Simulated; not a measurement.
Surface energy of relaxed, unreconstructed slabs of fcc Rh (J/m²), each level at its own lattice constant:

```json
[
 {"face": "(100)", "atoms in the slab": "8", "LDA": "3.05", "PBE": "2.40", "PBEsol": "2.84", "r²SCAN": "2.66"},
 {"face": "(110)", "atoms in the slab": "12", "LDA": "3.11", "PBE": "2.43", "PBEsol": "2.89", "r²SCAN": "2.66"},
 {"face": "(111)", "atoms in the slab": "6", "LDA": "?", "PBE": "2.05", "PBEsol": "2.44", "r²SCAN": "2.26"},
 {"face": "(211)", "atoms in the slab": "24", "LDA": "3.03", "PBE": "2.37", "PBEsol": "2.82", "r²SCAN": "2.61"}
]
```

### Question
Estimate the withheld value from the ratio of LDA and PBE on the other faces.

### Answer
Ratios: (100) 1.271, (110) 1.280, (211) 1.278; mean 1.276. For the (111) face: 2.05 × 1.276 = 2.62 J/m². The run gives 2.63 J/m².

The lowest value belongs to the (111) face at every level.

The program's density-functional and Hartree–Fock values are scalar-relativistic unless marked +SOC, with PAW data made under PBE.

The program is a first-principles code.
